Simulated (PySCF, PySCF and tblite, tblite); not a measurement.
**C₄H₁₁N: conformers and averaged spectra**

Aim: find the conformers of C₄H₁₁N (`CCN(C)C`), weigh them, and average their properties.

Programs: PySCF 2.14.0 with density-fitted response routines of our own, and tblite 0.8.0. All values are computed, except where a source is named. Atoms count from 0 throughout.

## 1. The starting structure

16 atoms, charge 0, multiplicity 1; geometry from: MMFF94s geometry.

Bonds of the start (Å): C0–C1 1.53, C0–H5 1.08, C0–H6 1.10, C0–H7 1.10, C1–H8 1.09, C1–H9 1.11, C1–N2 1.46, C3–H10 1.09, C3–H11 1.10, C3–H12 1.08, C4–H13 1.09, C4–H14 1.10, C4–H15 1.10, N2–C3 1.48, N2–C4 1.47.

## 2. GFN2-xTB relaxation, conformer 1

Job settings and geometry (Å):

```
{"job": {"xc": "GFN2-xTB", "basis": "xTB", "kind": "relax"}, "charge": 0, "multiplicity": 1}
C      1.989200     0.394900    -0.074500
C      0.789400    -0.555100    -0.038000
N     -0.434500     0.075600     0.448900
C     -0.950500     1.079300    -0.513200
C     -1.471000    -0.940200     0.695800
H      2.892700    -0.157600    -0.301000
H      1.861900     1.163200    -0.852900
H      2.126800     0.904100     0.893900
H      0.656400    -1.020800    -1.014100
H      1.061500    -1.369600     0.666600
H     -0.255200     1.906200    -0.616300
H     -1.890900     1.505400    -0.139400
H     -1.140600     0.640800    -1.484400
H     -2.377800    -0.480200     1.083500
H     -1.732500    -1.481000    -0.220900
H     -1.132700    -1.656100     1.454700
```

Command:

```console
$ OMP_NUM_THREADS=1 python ens_run.py task.json out
```

The driver reads the study from task.json and runs its stages one after another.

Output:

```text
step      E/eV     max force
  0    -464.92434    0.986
  1    -464.96216    0.262
  2    -464.96993    0.239
  3    -464.98176    0.256
  4    -464.98900    0.246
  5    -464.99328    0.134
  6    -464.99460    0.082
  7    -464.99525    0.059
  8    -464.99558    0.041
  9    -464.99582    0.038
 10    -464.99582    0.038
 11    -464.99593    0.035
 12    -464.99627    0.040
 13    -464.99640    0.042
 14    -464.99699    0.046
 15    -464.99745    0.048
 16    -464.99783    0.040
 17    -464.99802    0.036
 18    -464.99817    0.029
 19    -464.99834    0.031
 20    -464.99852    0.037
 21    -464.99868    0.038
 22    -464.99878    0.022
 23    -464.99885    0.021
 24    -464.99893    0.025
 25    -464.99905    0.047
 26    -464.99923    0.056
 27    -464.99941    0.040
 28    -464.99953    0.025
 29    -464.99960    0.020
 30    -464.99965    0.029
 31    -464.99970    0.028
 32    -464.99975    0.016
 33    -464.99979    0.016
 34    -464.99984    0.018
 35    -464.99990    0.025
 36    -464.99996    0.025
 37    -465.00003    0.019
 38    -465.00007    0.017
 39    -465.00011    0.016
 40    -465.00014    0.013
 41    -465.00016    0.009
 42    -465.00018    0.008
 43    -465.00019    0.009
 44    -465.00020    0.010
 45    -465.00021    0.006
 46    -465.00022    0.008
 47    -465.00022    0.007
 48    -465.00024    0.009
 49    -465.00025    0.010
 50    -465.00026    0.006
 51    -465.00027    0.006
 52    -465.00027    0.005
 53    -465.00028    0.005
 54    -465.00028    0.005
 55    -465.00029    0.007
 56    -465.00029    0.006
 57    -465.00030    0.005
 58    -465.00031    0.008
 59    -465.00031    0.008
 60    -465.00032    0.006
 61    -465.00032    0.006
 62    -465.00033    0.006
 63    -465.00034    0.008
 64    -465.00035    0.008
 65    -465.00036    0.007
 66    -465.00037    0.005
 67    -465.00037    0.005
 68    -465.00037    0.005
 69    -465.00038    0.004
```

The energy fell by 0.076 eV, and the atoms moved 0.06 Å (root mean square).

GFN2-xTB relaxation, conformer 2:

Job settings and geometry (Å):

```
{"job": {"xc": "GFN2-xTB", "basis": "xTB", "kind": "relax"}, "charge": 0, "multiplicity": 1}
C      1.743200    -0.049400    -0.127800
C      0.639500    -0.185300     0.921800
N     -0.734100    -0.057900     0.475700
C     -1.037800     1.281000    -0.067600
C     -1.131500    -1.096700    -0.468300
H      1.710300     0.939400    -0.601700
H      2.719000    -0.164200     0.335400
H      1.652500    -0.804000    -0.902500
H      0.763600    -1.168800     1.421900
H      0.822000     0.547800     1.726900
H     -0.515500     1.476100    -1.000300
H     -0.771100     2.047000     0.666900
H     -2.117200     1.380600    -0.233500
H     -2.203600    -1.049900    -0.673500
H     -0.613700    -0.997600    -1.433700
H     -0.933200    -2.089000    -0.051100
```

Output:

```text
step      E/eV     max force
  0    -464.95696    0.812
  1    -464.98065    0.281
  2    -464.98802    0.239
  3    -465.00550    0.355
  4    -465.01075    0.258
  5    -465.01308    0.097
  6    -465.01407    0.105
  7    -465.01476    0.063
  8    -465.01504    0.046
  9    -465.01527    0.051
 10    -465.01552    0.058
 11    -465.01580    0.054
 12    -465.01605    0.038
 13    -465.01605    0.038
 14    -465.01616    0.028
 15    -465.01637    0.029
 16    -465.01644    0.022
 17    -465.01652    0.021
 18    -465.01658    0.026
 19    -465.01668    0.033
 20    -465.01680    0.037
 21    -465.01695    0.031
 22    -465.01710    0.024
 23    -465.01724    0.026
 24    -465.01732    0.019
 25    -465.01738    0.020
 26    -465.01743    0.018
 27    -465.01748    0.017
 28    -465.01752    0.018
 29    -465.01755    0.012
 30    -465.01756    0.011
 31    -465.01758    0.012
 32    -465.01760    0.016
 33    -465.01764    0.018
 34    -465.01768    0.016
 35    -465.01772    0.015
 36    -465.01775    0.013
 37    -465.01778    0.013
 38    -465.01780    0.012
 39    -465.01782    0.008
 40    -465.01783    0.009
 41    -465.01784    0.011
 42    -465.01785    0.013
 43    -465.01786    0.009
 44    -465.01787    0.009
 45    -465.01788    0.007
 46    -465.01789    0.009
 47    -465.01790    0.010
 48    -465.01791    0.007
 49    -465.01791    0.005
 50    -465.01792    0.005
 51    -465.01792    0.004
```

Gain 0.061 eV; displacement 0.05 Å root mean square.

## 3. DFT optimisation, conformer 1: PBE0-D3(BJ)/def2-SVP

Job settings and geometry (Å):

```
{"job": {"kind": "geom", "xc": "PBE0", "basis": "def2-SVP", "d3": "d3bj", "grid": 1, "maxiter": 40}, "charge": 0, "multiplicity": 1}
C      1.967752     0.405555    -0.061752
C      0.788093    -0.560250    -0.064418
N     -0.437106     0.061862     0.411321
C     -0.943258     1.059230    -0.507928
C     -1.450972    -0.930243     0.700116
H      2.893431    -0.146681    -0.204626
H      1.885921     1.140148    -0.858203
H      2.011853     0.925486     0.891287
H      0.659181    -0.986966    -1.076879
H      1.014125    -1.384669     0.617350
H     -0.211763     1.855194    -0.623525
H     -1.853950     1.490874    -0.095251
H     -1.173312     0.641359    -1.501997
H     -2.328813    -0.431952     1.109297
H     -1.757199    -1.501695    -0.191493
H     -1.071582    -1.628307     1.445289
```

Output:

```text
step   0  E = -213.37655792  max force = 0.014132
step   1  E = -213.37810367  max force = 0.003190
step   2  E = -213.37814385  max force = 0.000381
step   3  E = -213.37814654  max force = 0.000142
optimisation converged
```

Run time: 21 s. Hardware: 1 thread of Arm Neoverse V1, shared host; peak memory 0.5 GiB.

Gain 0.043 eV; displacement 0.04 Å root mean square.

## 4. DFT optimisation, conformer 2: PBE0-D3(BJ)/def2-SVP

Job settings and geometry (Å):

```
{"job": {"kind": "geom", "xc": "PBE0", "basis": "def2-SVP", "d3": "d3bj", "grid": 1, "maxiter": 40}, "charge": 0, "multiplicity": 1}
C      1.757887    -0.047494    -0.116435
C      0.639600    -0.186832     0.924148
N     -0.720800    -0.049112     0.441704
C     -1.034514     1.267586    -0.066400
C     -1.126176    -1.086874    -0.479692
H      1.731841     0.933910    -0.583876
H      2.722855    -0.169715     0.368701
H      1.664541    -0.806814    -0.889135
H      0.713408    -1.170752     1.397329
H      0.781106     0.568683     1.702987
H     -0.562949     1.489419    -1.036189
H     -0.716542     2.016688     0.656946
H     -2.115129     1.343275    -0.191226
H     -2.207525    -1.033061    -0.609277
H     -0.659240    -1.000911    -1.472966
H     -0.875963    -2.059053    -0.058027
```

Output:

```text
step   0  E = -213.37564262  max force = 0.013683
step   1  E = -213.37720449  max force = 0.002832
step   2  E = -213.37723839  max force = 0.000688
step   3  E = -213.37724026  max force = 0.000335
optimisation converged
```

Wall time 21 s (1 thread of Arm Neoverse V1, shared host); peak memory 0.51 GiB.

Relaxing gained 0.043 eV and moved the atoms by 0.04 Å on average (rms).

## 5. Shieldings, conformer 1: wB97X-D/pcSseg-1 in chloroform

Job settings and geometry (Å):

```
{"job": {"xc": "wB97X-D", "basis": "pcSseg-1", "solvent": "chloroform", "kind": "nmr", "pop": true}, "charge": 0, "multiplicity": 1}
C      1.929019     0.314027    -0.147555
C      0.752940    -0.646325    -0.143198
N     -0.496671    -0.041102     0.267295
C     -0.970267     0.974416    -0.637031
C     -1.510290    -1.026792     0.536768
H      2.867649    -0.233430    -0.319529
H      1.848579     1.075760    -0.937402
H      2.001035     0.832593     0.820544
H      0.660929    -1.130516    -1.145835
H      0.967345    -1.463117     0.565681
H     -0.229221     1.778642    -0.748456
H     -1.890239     1.429738    -0.239486
H     -1.201372     0.581994    -1.655427
H     -2.414232    -0.542513     0.938073
H     -1.813974    -1.608092    -0.365280
H     -1.151953    -1.745145     1.290364
```

Output:

```text
coarse grid: 12232 points
cycle   1  E = -213.6413964370  dE =  4.478e-01  |g| = 2.440e-01  |ddm| = 3.184e+00
cycle   2  E = -213.6524971717  dE = -1.110e-02  |g| = 1.599e-01  |ddm| = 3.476e-01
cycle   3  E = -213.6577064780  dE = -5.209e-03  |g| = 4.185e-02  |ddm| = 1.346e-01
cycle   4  E = -213.6580552293  dE = -3.488e-04  |g| = 1.231e-02  |ddm| = 3.872e-02
cycle   5  E = -213.6580886033  dE = -3.337e-05  |g| = 3.083e-03  |ddm| = 1.275e-02
cycle   6  E = -213.6580914705  dE = -2.867e-06  |g| = 5.540e-04  |ddm| = 4.748e-03
final grid: 114920 points
cycle   7  E = -213.6909086753  dE = -1.699e-04  |g| = 3.476e-03  |ddm| = 3.470e-02
cycle   8  E = -213.6909117881  dE = -3.113e-06  |g| = 2.513e-03  |ddm| = 8.191e-03
cycle   9  E = -213.6909131034  dE = -1.315e-06  |g| = 5.808e-04  |ddm| = 1.974e-03
cycle  10  E = -213.6909132022  dE = -9.876e-08  |g| = 2.425e-04  |ddm| = 1.247e-03
cycle  11  E = -213.6909132159  dE = -1.369e-08  |g| = 4.191e-05  |ddm| = 2.624e-04
cycle  12  E = -213.6909132168  dE = -9.322e-10  |g| = 9.270e-06  |ddm| = 1.548e-04
converged SCF energy = -213.6909132168

GIAO shielding tensors (ppm)
atom      isotropic    diamagn.    paramagn.     s11        s22        s33       span
  0 C      169.030     246.874     -77.844    153.133    168.799    185.159     32.026
  1 C      131.699     247.203    -115.503    107.414    117.553    170.130     62.716
  2 N      227.398     323.399     -96.001    194.049    224.719    263.427     69.379
  3 C      143.513     247.436    -103.924    113.362    133.492    183.683     70.321
  4 C      136.842     245.984    -109.142    110.129    115.363    185.033     74.904
  5 H       30.320      28.324       1.996     26.081     27.474     37.404     11.323
  6 H       30.097      30.356      -0.259     25.581     29.468     35.242      9.660
  7 H       30.453      29.953       0.500     26.536     28.263     36.560     10.024
  8 H       29.696      31.674      -1.978     25.572     29.373     34.143      8.570
  9 H       29.097      32.019      -2.923     23.867     29.129     34.294     10.427
 10 H       28.804      31.393      -2.589     23.726     27.997     34.689     10.963
 11 H       29.217      30.432      -1.215     25.029     26.756     35.866     10.837
 12 H       30.068      30.606      -0.539     26.960     27.057     36.185      9.225
 13 H       29.034      29.712      -0.678     24.875     26.303     35.924     11.049
 14 H       29.581      29.785      -0.204     26.397     26.808     35.538      9.141
 15 H       29.043      30.081      -1.038     24.818     26.607     35.703     10.885
```

Wall time 16 s (1 thread of Arm Neoverse V1, shared host); peak memory 0.87 GiB.

This run: HOMO -7.93 eV, LUMO 3.37 eV; dipole 0.64 D.

## 6. Single-point energy, conformer 1: PBE0/def2-SVP in chloroform

Changed since step 5:

```diff
@@ -1,2 +1,2 @@
-{"job": {"xc": "wB97X-D", "basis": "pcSseg-1", "solvent": "chloroform", "kind": "nmr", "pop": true}, "charge": 0, "multiplicity": 1}
+{"job": {"xc": "PBE0", "basis": "def2-SVP", "solvent": "chloroform", "kind": "sp"}, "charge": 0, "multiplicity": 1}
 C      1.929019     0.314027    -0.147555
```

Output:

```text
coarse grid: 12232 points
cycle   1  E = -213.3146300317  dE =  2.386e-01  |g| = 3.082e-01  |ddm| = 3.700e+00
cycle   2  E = -213.3145752720  dE =  5.476e-05  |g| = 3.237e-01  |ddm| = 7.688e-01
cycle   3  E = -213.3422466756  dE = -2.767e-02  |g| = 3.766e-02  |ddm| = 3.991e-01
cycle   4  E = -213.3424557409  dE = -2.091e-04  |g| = 2.043e-02  |ddm| = 5.014e-02
cycle   5  E = -213.3425414773  dE = -8.574e-05  |g| = 3.559e-03  |ddm| = 2.065e-02
cycle   6  E = -213.3425441640  dE = -2.687e-06  |g| = 5.705e-04  |ddm| = 3.945e-03
final grid: 114920 points
cycle   7  E = -213.3703492419  dE = -2.682e-05  |g| = 7.734e-03  |ddm| = 2.535e-02
cycle   8  E = -213.3703454993  dE =  3.743e-06  |g| = 8.661e-03  |ddm| = 1.805e-02
cycle   9  E = -213.3703655244  dE = -2.003e-05  |g| = 5.909e-04  |ddm| = 9.775e-03
cycle  10  E = -213.3703655948  dE = -7.041e-08  |g| = 1.500e-04  |ddm| = 6.503e-04
cycle  11  E = -213.3703655995  dE = -4.645e-09  |g| = 2.466e-05  |ddm| = 1.528e-04
cycle  12  E = -213.3703655996  dE = -1.287e-10  |g| = 1.217e-05  |ddm| = 4.390e-05
converged SCF energy = -213.3703655996
```

Wall time 5.1 s (1 thread of Arm Neoverse V1, shared host); peak memory 0.7 GiB.

Key values: HOMO -5.96 eV, LUMO 1.88 eV; dipole 0.54 D.

## 7. Shieldings, conformer 2: wB97X-D/pcSseg-1 in chloroform

Job settings and geometry (Å):

```
{"job": {"xc": "wB97X-D", "basis": "pcSseg-1", "solvent": "chloroform", "kind": "nmr", "pop": false}, "charge": 0, "multiplicity": 1}
C      1.763177     0.036880    -0.230533
C      0.649107    -0.116037     0.804341
N     -0.711310     0.015813     0.327672
C     -1.063347     1.331926    -0.131454
C     -1.143451    -1.028662    -0.560591
H      1.744713     1.028551    -0.708703
H      2.747997    -0.080681     0.246905
H      1.690159    -0.720538    -1.026440
H      0.738491    -1.103651     1.289620
H      0.795086     0.628747     1.606120
H     -0.597803     1.623548    -1.100162
H     -0.770133     2.083702     0.618276
H     -2.155219     1.402858    -0.264393
H     -2.235819    -0.975503    -0.697690
H     -0.685510    -0.991833    -1.575029
H     -0.910770    -2.013549    -0.125736
```

Output:

```text
coarse grid: 12232 points
cycle   1  E = -213.6398960945  dE =  4.346e-01  |g| = 2.457e-01  |ddm| = 3.183e+00
cycle   2  E = -213.6511117708  dE = -1.122e-02  |g| = 1.591e-01  |ddm| = 3.536e-01
cycle   3  E = -213.6562719693  dE = -5.160e-03  |g| = 4.198e-02  |ddm| = 1.359e-01
cycle   4  E = -213.6566157725  dE = -3.438e-04  |g| = 1.187e-02  |ddm| = 3.741e-02
cycle   5  E = -213.6566463793  dE = -3.061e-05  |g| = 3.325e-03  |ddm| = 1.256e-02
cycle   6  E = -213.6566493166  dE = -2.937e-06  |g| = 4.989e-04  |ddm| = 4.357e-03
final grid: 114920 points
cycle   7  E = -213.6894964115  dE = -1.808e-04  |g| = 3.959e-03  |ddm| = 3.679e-02
cycle   8  E = -213.6894998340  dE = -3.422e-06  |g| = 3.176e-03  |ddm| = 9.472e-03
cycle   9  E = -213.6895019234  dE = -2.089e-06  |g| = 5.856e-04  |ddm| = 2.457e-03
cycle  10  E = -213.6895020302  dE = -1.067e-07  |g| = 2.586e-04  |ddm| = 1.365e-03
cycle  11  E = -213.6895020467  dE = -1.652e-08  |g| = 4.627e-05  |ddm| = 3.068e-04
cycle  12  E = -213.6895020479  dE = -1.201e-09  |g| = 9.321e-06  |ddm| = 1.731e-04
cycle  13  E = -213.6895020480  dE = -6.702e-11  |g| = 2.636e-06  |ddm| = 4.472e-05
converged SCF energy = -213.6895020480

GIAO shielding tensors (ppm)
atom      isotropic    diamagn.    paramagn.     s11        s22        s33       span
  0 C      179.621     249.297     -69.676    174.605    178.197    186.062     11.457
  1 C      132.328     245.029    -112.700    112.731    114.746    169.508     56.778
  2 N      242.549     323.999     -81.450    192.829    265.779    269.039     76.210
  3 C      143.046     246.421    -103.375    117.951    126.644    184.543     66.593
  4 C      143.078     246.606    -103.528    117.995    126.669    184.568     66.573
  5 H       30.331      30.783      -0.451     25.375     29.920     35.699     10.323
  6 H       31.005      29.050       1.955     27.028     27.838     38.148     11.120
  7 H       30.335      30.847      -0.512     25.385     29.901     35.718     10.334
  8 H       28.725      31.216      -2.490     23.383     28.513     34.280     10.897
  9 H       28.725      31.178      -2.453     23.374     28.517     34.285     10.912
 10 H       29.138      30.761      -1.623     24.832     27.839     34.743      9.911
 11 H       29.188      30.220      -1.032     25.334     26.408     35.821     10.487
 12 H       29.093      29.692      -0.599     24.915     26.619     35.743     10.828
 13 H       29.094      29.798      -0.704     24.917     26.619     35.746     10.829
 14 H       29.139      30.866      -1.727     24.830     27.836     34.751      9.921
 15 H       29.184      30.357      -1.173     25.325     26.408     35.819     10.494
```

Run time: 16 s. Hardware: 1 thread of Arm Neoverse V1, shared host; peak memory 0.83 GiB.

This run: HOMO -7.71 eV, LUMO 3.28 eV; dipole 0.71 D.

(Part 1 of 3 ends here.)
